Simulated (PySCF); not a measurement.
# singlet [CF3]+ at 6 levels

Wanted: a comparison of 6 runs (HF/3-21G, B2PLYP/def2-SVPD, CAM-B3LYP/def2-SVPD, PBE/def2-SVPD, wB97M-V/def2-SVPD, CCSD(T)/def2-SVPD) of singlet [CF3]+. Input form: a Python script.

The calculation is run with PySCF 2.14.0.

4 further runs of the same task are left out: 4 set aside as unsound or not needed. Runs told in other sessions of the task aren't counted.

**1. The system as given**

The species is [CF3]+ (4 atoms), meant as a singlet with charge +1. As SMILES of the parent species, `F[C](F)F`. The shape is that of a PBE0-D4/def2-TZVP optimisation. That shape belongs to the parent species and isn't relaxed for this state.

Bond lengths: F1–C2 1.313 Å, C2–F3 1.313 Å, C2–F4 1.313 Å. Angles: F1–C2–F3 111.4°, F1–C2–F4 111.4°, F3–C2–F4 111.4°.

**2. A single-point energy at HF/3-21G (run 1)**

Contents of input.py:

```python
from pyscf import gto, scf

mol = gto.M(
    atom='''
F     -2.319639     0.047054     0.501533
C     -0.074644    -0.112439    -0.541784
F      1.245141    -1.974575     0.429535
F      1.149142     2.039959    -0.389095
''',
    charge=1,
    max_memory=1860,
    unit='bohr',
    spin=0,
    verbose=4,
    basis='3-21g',
)

myscf = scf.RHF(mol)
myscf.conv_tol = 1e-10
myscf.kernel()
if not myscf.converged:
    myscf = myscf.newton().run(myscf.mo_coeff, myscf.mo_occ)

e_final = myscf.e_tot
print('E = %.10f Eh' % e_final)
```

On the command line:

```console
$ OMP_NUM_THREADS=1 python input.py
```

The program printed:

```text
PySCF version 2.14.0

[INPUT] num. atoms = 4
[INPUT] num. electrons = 32
[INPUT] charge = 1
[INPUT] spin (= nelec alpha-beta = 2S) = 0
[INPUT] symmetry False subgroup None
[INPUT] Mole.unit = bohr
[INPUT] Symbol           X                Y                Z      unit          X                Y                Z       unit  Magmom
[INPUT]  1 F     -1.227500096361   0.024899904483   0.265399834124 AA   -2.319639000000   0.047054000000   0.501533000000 Bohr   0.0
[INPUT]  2 C     -0.039499903732  -0.059500156419  -0.286699746041 AA   -0.074644000000  -0.112439000000  -0.541784000000 Bohr   0.0
[INPUT]  3 F      0.658900241582  -1.044900091252   0.227300133293 AA    1.245141000000  -1.974575000000   0.429535000000 Bohr   0.0
[INPUT]  4 F      0.608099758511   1.079499814011  -0.205900206883 AA    1.149142000000   2.039959000000  -0.389095000000 Bohr   0.0

nuclear repulsion = 124.596029487043
number of shells = 20
number of NR pGTOs = 60
number of NR cGTOs = 36
basis = 3-21g
ecp = {}

******** <class 'pyscf.scf.hf.RHF'> ********
method = RHF
initial guess = minao
damping factor = 0
level_shift factor = 0
DIIS = <class 'pyscf.scf.diis.CDIIS'>
diis_start_cycle = 1
diis_space = 8
diis_damp = 0
SCF conv_tol = 1e-10
SCF conv_tol_grad = None
SCF max_cycles = 50
direct_scf = True
direct_scf_tol = 1e-13
Set gradient conv threshold to 1e-05
Initial guess from minao.
init E= -334.728325631252
  HOMO = -0.600926603851917  LUMO = -0.0834821802247525  gap/eV = 14.08038
cycle= 1 E= -333.638502853484  delta_E= 1.09  |g|= 0.93  |ddm|= 1.94
  HOMO = -0.985507535226282  LUMO = -0.545755478815357  gap/eV = 11.96626
cycle= 2 E= -333.810225222229  delta_E= -0.172  |g|= 0.659  |ddm|= 1.04
  HOMO = -1.03744864476291  LUMO = -0.417583896534239  gap/eV = 16.86738
cycle= 3 E= -333.882950483045  delta_E= -0.0727  |g|= 0.074  |ddm|= 0.354
  HOMO = -1.02005916385596  LUMO = -0.382229122318633  gap/eV = 17.35624
cycle= 4 E= -333.884421007186  delta_E= -0.00147  |g|= 0.022  |ddm|= 0.0575
  HOMO = -1.02300779632754  LUMO = -0.378958776333757  gap/eV = 17.52547
cycle= 5 E= -333.884720415953  delta_E= -0.000299  |g|= 0.00402  |ddm|= 0.0381
  HOMO = -1.0231515003839  LUMO = -0.378816035028507  gap/eV = 17.53326
cycle= 6 E= -333.884733773468  delta_E= -1.34e-05  |g|= 0.00116  |ddm|= 0.00732
  HOMO = -1.02303165282453  LUMO = -0.378639293498956  gap/eV = 17.53481
cycle= 7 E= -333.884734797913  delta_E= -1.02e-06  |g|= 0.000235  |ddm|= 0.00201
  HOMO = -1.02298858170322  LUMO = -0.378692014981215  gap/eV = 17.53220
cycle= 8 E= -333.884734839743  delta_E= -4.18e-08  |g|= 4.22e-05  |ddm|= 0.000473
  HOMO = -1.02298736771696  LUMO = -0.378688904191017  gap/eV = 17.53225
cycle= 9 E= -333.884734840733  delta_E= -9.9e-10  |g|= 1.83e-05  |ddm|= 6.11e-05
  HOMO = -1.02298699791499  LUMO = -0.378689748133201  gap/eV = 17.53222
cycle= 10 E= -333.884734840831  delta_E= -9.72e-11  |g|= 5.78e-06  |ddm|= 1.7e-05
  HOMO = -1.02298679697613  LUMO = -0.37868974620033  gap/eV = 17.53222
Extra cycle  E= -333.884734840839  delta_E= -8.53e-12  |g|= 3.12e-06  |ddm|= 5.06e-06
converged SCF energy = -333.884734840839
E = -333.8847348408 Eh
```

Wall time 0.42 s (1 thread of Intel Xeon 6975P-C (Granite Rapids), shared host); peak memory 0.1 GiB.

**3. The energy at B2PLYP/def2-SVPD (run 2)**

Contents of run.py:

```python
from pyscf import gto, dft, mp

molecule = gto.M(
    atom=[
    ('F', (-1.227500, 0.024900, 0.265400)),
    ('C', (-0.039500, -0.059500, -0.286700)),
    ('F', (0.658900, -1.044900, 0.227300)),
    ('F', (0.608100, 1.079500, -0.205900)),
],
    spin=0,
    verbose=3,
    basis='def2-svpd',
    max_memory=1860,
    charge=1,
)

calc0 = dft.RKS(molecule, xc='0.53*HF + 0.47*B88, 0.73*LYP')
calc0.grids.level = 5
calc0.conv_tol = 1e-10
calc0.kernel()
if not calc0.converged:
    calc0 = calc0.newton().run(calc0.mo_coeff, calc0.mo_occ)

pt = mp.MP2(calc0, frozen=4).run()
e_final = calc0.e_tot + 0.27 * pt.e_corr
print('PT2 part  %.8f' % (0.27 * pt.e_corr))
print('Final energy', e_final)
```

On the command line:

```console
$ OMP_NUM_THREADS=1 python run.py
```

The program printed:

```text
converged SCF energy = -336.43380693542
E(RMP2) = -337.316530797284  E_corr = -0.88272386186382
E(SCS-RMP2) = -337.278129652075  E_corr = -0.844322716654928
PT2 part  -0.23833544
Final energy -336.672142378123
```

Run time: 7.8 s. Hardware: 1 thread of Intel Xeon 6975P-C (Granite Rapids), shared host; peak memory 0.43 GiB.

Runs 3 to 5 aren't shown in full; the table further down has their settings and results.

**4. The energy at CCSD(T)/def2-SVPD (run 6)**

Contents of input.xyz:

```xyz
4

F     -1.227500     0.024900     0.265400
C     -0.039500    -0.059500    -0.286700
F      0.658900    -1.044900     0.227300
F      0.608100     1.079500    -0.205900
```

Contents of run.py:

```python
from pyscf import gto, scf, cc

system = gto.Mole()
system.atom = 'input.xyz'
system.basis = 'def2-svpd'
system.max_memory = 1860
system.charge = 1
system.verbose = 4
system.build()

mf = scf.RHF(system)
mf.conv_tol = 1e-10
mf.kernel()
if not mf.converged:
    mf = mf.newton().run(mf.mo_coeff, mf.mo_occ)

mycc = cc.CCSD(mf, frozen=4)
mycc.kernel()
e_t = mycc.ccsd_t()
energy = mycc.e_tot + e_t
print('E = %.10f Eh' % energy)
```

On the command line:

```console
$ OMP_NUM_THREADS=1 python run.py
```

The program printed:

```text
PySCF version 2.14.0

[INPUT] num. atoms = 4
[INPUT] num. electrons = 32
[INPUT] charge = 1
[INPUT] spin (= nelec alpha-beta = 2S) = 0
[INPUT] symmetry False subgroup None
[INPUT] Mole.unit = angstrom
[INPUT] Symbol           X                Y                Z      unit          X                Y                Z       unit  Magmom
[INPUT]  1 F     -1.227500000000   0.024900000000   0.265400000000 AA   -2.319638817904   0.047054180502   0.501533313460 Bohr   0.0
[INPUT]  2 C     -0.039500000000  -0.059500000000  -0.286700000000 AA   -0.074644181920  -0.112438704412  -0.541784479913 Bohr   0.0
[INPUT]  3 F      0.658900000000  -1.044900000000   0.227300000000 AA    1.245140543476  -1.974574827558   0.429534748114 Bohr   0.0
[INPUT]  4 F      0.608100000000   1.079500000000  -0.205900000000 AA    1.149142456348   2.039959351468  -0.389094609048 Bohr   0.0

nuclear repulsion = 124.59602659171
number of shells = 35
number of NR pGTOs = 129
number of NR cGTOs = 89
basis = def2-svpd
ecp = {}

[... 41 lines left out ...]
converged SCF energy = -335.451219296455
[... 12 lines left out ...]
Init t2, MP2 energy = -336.163432762608  E_corr(MP2) -0.712213466152814
[... 14 lines left out ...]
CCSD converged
[... 2 lines left out ...]
E = -336.1903165136 Eh
```

Wall time 15 s (1 thread of Intel Xeon 6975P-C (Granite Rapids), shared host); peak memory 0.48 GiB.

**5. All runs side by side**

| run | level | frozen core orbitals | integration grid | energy (Eh) | HOMO energy (eV) | LUMO energy (eV) | HOMO–LUMO gap (eV) | wall time |
| --- | --- | --- | --- | --- | --- | --- | --- | --- |
| 1 | HF/3-21G | – | – | -333.884735 | -27.84 | -10.30 | 17.53 | 0.42 s |
| 2 | B2PLYP/def2-SVPD | 4 | 5 | -336.672142 | -23.86 | -12.79 | 11.07 | 7.8 s |
| 3 | CAM-B3LYP/def2-SVPD | – | 5 | -336.828248 | -23.09 | -13.04 | 10.05 | 10 s |
| 4 | PBE/def2-SVPD | – | 5 | -336.617915 | -19.17 | -15.17 | 4.00 | 6.9 s |
| 5 | wB97M-V/def2-SVPD | – | 5 | -336.837772 | -24.06 | -11.76 | 12.30 | 32 s |
| 6 | CCSD(T)/def2-SVPD | 4 | – | -336.190317 | -27.66 | -9.98 | 17.67 | 15 s |

**6. Summary of results**

| quantity | value |
| --- | --- |
| run 6: total energy | -336.19032 Eh |
| run 6: HOMO energy (Hartree–Fock orbitals) | -27.66 eV |
| run 6: LUMO energy (Hartree–Fock orbitals) | -9.98 eV |
| run 6: HOMO–LUMO gap (Hartree–Fock orbitals) | 17.67 eV |
| run 6: correlation energy (4 core orbitals frozen) | -739.1 mEh |
| run 6: (T) correction | -23.18 mEh |
| run 6: T1 diagnostic | 0.023 |

In words: Over runs 1, 2, 3, 4, 5 the HOMO–LUMO gap runs from 4.00 eV (PBE/def2-SVPD) to 17.53 eV (HF/3-21G). The two ends differ in method and basis. Totals of different functionals can't be ranked against each other. All runs together took 72 s, the longest 32 s.
